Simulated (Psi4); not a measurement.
# C2H3Al (AlH2(CCH)): M06-L/def2-TZVP

What is the vertical singlet–triplet gap of C2H3Al (AlH2(CCH)) at M06-L/def2-TZVP? 

The calculation is run with Psi4 1.11.

4 further runs of the same task are left out: 1 that didn't finish, 3 set aside as unsound or not needed.

## Step 1: The molecule

The species is C2H3Al (6 atoms), meant as a singlet with charge 0. SMILES: `[H][Al]([H])[C]#C`. Geometry: a GFN2-xTB relaxation, a rough one for these elements and not checked as a minimum.

Bond lengths: Al1–C4 1.944 Å, C4–C5 1.214 Å, Al1–H2 1.550 Å, Al1–H3 1.551 Å, C5–H6 1.056 Å. Angles: Al1–C4–C5 179.8°, H2–Al1–C4 122.5°, H3–Al1–C4 122.6°, C4–C5–H6 179.9°, H2–Al1–H3 114.9°.

## Step 2: Energy and gradient at M06-L/def2-TZVP

Input file c2h3al.xyz:

```xyz
6
C2H3Al
Al     0.636700     1.104060     0.008270
H      2.184640     1.168380     0.055200
H     -0.074300     2.481620    -0.025410
C     -0.337220    -0.577860    -0.007010
C     -0.942540    -1.629920    -0.012640
H     -1.467290    -2.546290    -0.018410
```

Input file run.py:

```python
import psi4

psi4.set_memory('1600 MB')
psi4.set_num_threads(1)
psi4.core.set_output_file('output.dat', False)

with open('c2h3al.xyz') as f:
    atoms = ''.join(f.readlines()[2:])
m = psi4.geometry('0 1\n' + atoms + 'symmetry c1\nno_reorient\nno_com')

psi4.set_options({
    'basis': 'def2-TZVP',
    'puream': True,
    'e_convergence': 1e-09,
    'd_convergence': 1e-08,
    'scf_type': 'pk',
    'dft_radial_points': 99,
    'dft_spherical_points': 590,
})

e_tot, wfn = psi4.gradient('M06-L', return_wfn=True)
psi4.oeprop(wfn, 'DIPOLE', 'QUADRUPOLE', 'LOWDIN_CHARGES', title='M06-L')
print('gradient / Eh bohr^-1')
print(e_tot.np.round(6))
print(f'energy = {wfn.energy():.10f} Eh')
for k, v in sorted(psi4.core.scalar_variables().items()):
    print(f'{k:45s} {v:18.10f}')
```

The run is started by

```
$ python run.py
```

output.dat:

```text
[...]
  Running in c1 symmetry.
[...]
  Nuclear repulsion =   68.903994349311347
[...]
  Multiplicity = 1
[...]
  Nalpha       = 14
  Nbeta        = 14
[...]
    Number of basis functions: 117
[...]
   @RKS iter   1:  -320.09137267988621   -5.11062e-01   6.39430e-03 ADIIS/DIIS
[...]
   @RKS iter  12:  -320.38677064321882   -1.87583e-12   5.21423e-09 DIIS
[...]
    Orbital Energies [Eh]
    ---------------------
    Doubly Occupied:
       1A    -55.757879     2A    -10.050686     3A    -10.030055
       4A     -4.101024     5A     -2.613624     6A     -2.603438
       7A     -2.602629     8A     -0.699221     9A     -0.509504
      10A     -0.408898    11A     -0.322300    12A     -0.286483
      13A     -0.267745    14A     -0.257542
[...]
  @RKS Final Energy:  -320.38677064321882
   => Energetics <=
    Nuclear Repulsion Energy =             68.9039943493113469
    One-Electron Energy =                -577.9455007348002482
    Two-Electron Energy =                 219.2346071626703861
    DFT Exchange-Correlation Energy =     -30.5798714204002806
    Empirical Dispersion Energy =           0.0000000000000000
    VV10 Nonlocal Energy =                  0.0000000000000000
    Total Energy =                       -320.3867706432188243
[...]
  -Total Gradient:
     Atom            X                  Y                   Z
    ------   -----------------  -----------------  -----------------
       1        0.005939796842     0.010016105575     0.000125399411
       2       -0.005629518003     0.004847241890    -0.000216128543
       3        0.006956950688    -0.002304085523     0.000231533202
       4       -0.005808716778    -0.010068342931    -0.000175497346
       5       -0.004950304970    -0.008439935655     0.000009370970
       6        0.003602961306     0.006133902911     0.000028051328
[...]
 Multipole Moments:
 ------------------------------------------------------------------------------------
     Multipole            Electronic (a.u.)      Nuclear  (a.u.)        Total (a.u.)
 ------------------------------------------------------------------------------------
 L = 1.  Multiply by 2.5417464519 to convert [e a0] to [Debye]
 Dipole X            :         -2.4640468            2.3462651           -0.1177818
 Dipole Y            :         -4.3819591            4.1759357           -0.2060234
 Dipole Z            :         -0.0024934            0.0018708           -0.0006226
 Magnitude           :                                                    0.2373154
 L = 2.  Multiply by 1.3450342976 to convert [e a0^2] to [Debye ang]
 Quadrupole XX       :        -85.4543081           65.0424314          -20.4118768
 Quadrupole XY       :        -89.6502167           91.5244299            1.8742132
[...]
```

On the terminal:

```text
gradient / Eh bohr^-1
[[ 5.9400e-03  1.0016e-02  1.2500e-04]
 [-5.6300e-03  4.8470e-03 -2.1600e-04]
 [ 6.9570e-03 -2.3040e-03  2.3200e-04]
 [-5.8090e-03 -1.0068e-02 -1.7500e-04]
 [-4.9500e-03 -8.4400e-03  9.0000e-06]
 [ 3.6030e-03  6.1340e-03  2.8000e-05]]
energy = -320.3867706432 Eh
CURRENT ENERGY                                   -320.3867706432
CURRENT REFERENCE ENERGY                         -320.3867706432
DD SOLVATION ENERGY                                 0.0000000000
DFT FUNCTIONAL TOTAL ENERGY                      -320.3867706432
DFT TOTAL ENERGY                                 -320.3867706432
DFT VV10 ENERGY                                     0.0000000000
DFT XC ENERGY                                     -30.5798714204
GRID ELECTRONS ALPHA                               14.0000000397
GRID ELECTRONS BETA                                14.0000000397
GRID ELECTRONS TOTAL                               28.0000000793
NUCLEAR REPULSION ENERGY                           68.9039943493
ONE-ELECTRON ENERGY                              -577.9455007348
PCM POLARIZATION ENERGY                             0.0000000000
PE ENERGY                                           0.0000000000
SCF ITERATION ENERGY                             -320.3867706432
SCF ITERATIONS                                     12.0000000000
SCF TOTAL ENERGY                                 -320.3867706432
TWO-ELECTRON ENERGY                               219.2346071627
XC GRID RADIAL POINTS                              99.0000000000
XC GRID SPHERICAL POINTS                          590.0000000000
XC GRID TOTAL POINTS                           336015.0000000000
```

It took 77 s on 1 thread of Intel Xeon Platinum 8259CL at 2.50GHz (Skylake/Cascade Lake), shared host; peak memory 0.71 GiB.

## Step 3: The triplet: a single-point energy at UM06-L/def2-TZVP

Input file c2h3al.json:

```json
{
  "schema_name": "qcschema_input",
  "schema_version": 1,
  "molecule": {
    "schema_name": "qcschema_molecule",
    "schema_version": 2,
    "symbols": ["Al", "H", "H", "C", "C", "H"],
    "geometry": [1.20318862, 2.08637103, 0.01562804, 4.12837128, 2.20791821, 0.10431288, -0.14040665, 4.68958215, -0.04801794, -0.63725344, -1.09199714, -0.01324698, -1.78114246, -3.08010241, -0.02388614, -2.77277625, -4.81179073, -0.03478986],
    "molecular_charge": 0,
    "molecular_multiplicity": 3,
    "fix_symmetry": "c1"
  },
  "driver": "energy",
  "model": {
    "method": "m06-l",
    "basis": "def2-TZVP"
  },
  "keywords": {
    "reference": "uks",
    "puream": true,
    "e_convergence": 1e-09,
    "d_convergence": 1e-08,
    "scf_type": "pk",
    "dft_radial_points": 99,
    "dft_spherical_points": 590,
    "maxiter": 200,
    "scf_properties": ["WIBERG_LOWDIN_INDICES", "MULLIKEN_CHARGES", "LOWDIN_CHARGES"]
  }
}
```

The run is started by

```
$ psi4 --qcschema c2h3al.json -n 1 --memory 1600MB
```

stdout:

```text
[...]
  Running in c1 symmetry.
[...]
  Nuclear repulsion =   68.903994332783839
[...]
  Multiplicity = 3
[...]
  Nalpha       = 15
  Nbeta        = 13
[...]
    Number of basis functions: 117
[...]
   @UKS iter   1:  -319.55550850397441    2.48017e-02   8.45939e-03 DIIS/ADIIS
[...]
   @UKS iter  18:  -320.22347389303229   -9.09495e-13   5.47994e-09 DIIS
[...]
   @S^2 Observed:                2.012155298E+00
[...]
    Orbital Energies [Eh]
    ---------------------
    Alpha Occupied:
       1A    -55.722059     2A    -10.109072     3A    -10.107035
       4A     -4.066864     5A     -2.578243     6A     -2.570552
       7A     -2.569052     8A     -0.798095     9A     -0.564819
      10A     -0.433037    11A     -0.375133    12A     -0.329723
      13A     -0.321619    14A     -0.256979    15A     -0.124531
    Alpha Virtual:
      16A     -0.050641    17A     -0.022184    18A      0.012304
      19A      0.055350    20A      0.080025    21A      0.116280
      22A      0.127628    23A      0.147164    24A      0.159646
      25A      0.183554    26A      0.206641    27A      0.214281
[...]
  @UKS Final Energy:  -320.22347389303229
   => Energetics <=
    Nuclear Repulsion Energy =             68.9039943327838387
    One-Electron Energy =                -577.4511161936807184
    Two-Electron Energy =                 218.9111313333701219
    DFT Exchange-Correlation Energy =     -30.5874833655055482
    Empirical Dispersion Energy =           0.0000000000000000
    VV10 Nonlocal Energy =                  0.0000000000000000
    Total Energy =                       -320.2234738930322919
[...]
 Multipole Moments:
 ------------------------------------------------------------------------------------
     Multipole            Electronic (a.u.)      Nuclear  (a.u.)        Total (a.u.)
 ------------------------------------------------------------------------------------
 L = 1.  Multiply by 2.5417464519 to convert [e a0] to [Debye]
 Dipole X            :         -0.6342879           -0.0738648           -0.7081527
 Dipole Y            :         -1.0844305           -0.1430968           -1.2275274
 Dipole Z            :         -0.0129123            0.0030403           -0.0098720
 Magnitude           :                                                    1.4171807
[...]
  Mulliken Charges: (a.u.)
   Center  Symbol    Alpha    Beta     Spin     Total
       1    AL     6.41327  5.96269  0.45058  0.62404
       2     H     0.60403  0.61476 -0.01073 -0.21879
       3     H     0.60388  0.61463 -0.01074 -0.21851
       4     C     3.46639  2.78990  0.67650 -0.25629
       5     C     3.53922  2.62994  0.90929 -0.16916
       6     H     0.37321  0.38809 -0.01489  0.23870
   Total alpha = 15.00000, Total beta = 13.00000, Total charge =  0.00000
  Lowdin Charges: (a.u.)
   Center  Symbol    Alpha    Beta     Spin     Total
[...]
```

The result, in JSON:

```text
{
 "driver": "energy",
 "model": {
  "method": "m06-l",
  "basis": "def2-TZVP"
 },
 "success": true,
 "return_result": -320.2234738930323,
 "properties": {
  "calcinfo_nbasis": 117,
  "calcinfo_nmo": 117,
  "calcinfo_nalpha": 15,
  "calcinfo_nbeta": 13,
  "calcinfo_natom": 6,
  "nuclear_repulsion_energy": 68.90399433278384,
  "return_energy": -320.2234738930323,
  "scf_one_electron_energy": -577.4511161936807,
  "scf_two_electron_energy": 218.91113133337012,
  "scf_xc_energy": -30.58748336550555,
  "scf_dipole_moment": [-0.7081527139003445, -1.2275273610013246, -0.009871975259662876],
  "scf_total_energy": -320.2234738930323,
  "scf_iterations": 18
 }
}
```

It took 2 min on 1 thread of Intel Xeon Platinum 8259CL at 2.50GHz (Skylake/Cascade Lake), shared host; peak memory 0.71 GiB.

## Step 4: Summary of results

At M06-L/def2-TZVP:

```
                                        quantity          value
                           singlet: total energy  -320.38677 Eh
                          singlet: dipole moment         0.60 D
                            singlet: HOMO energy       -7.01 eV
                            singlet: LUMO energy       -2.12 eV
                          singlet: HOMO–LUMO gap        4.89 eV
               singlet: largest force on an atom     0.599 eV/Å
                           triplet: total energy  -320.22347 Eh
                          triplet: dipole moment         3.60 D
     triplet: HOMO energy (highest over α and β)       -3.39 eV
                                   triplet: ⟨S²⟩          2.012
vertical energy of the triplet above the singlet       4.444 eV
```

What this shows: At this shape the triplet lies 4.44 eV (429 kJ/mol) above the singlet. The largest force (singlet) is 0.60 eV/Å: the shape isn't a stationary point for this species at this level. Mulliken charges (triplet) run from -0.26 on C4 to +0.62 on Al1.
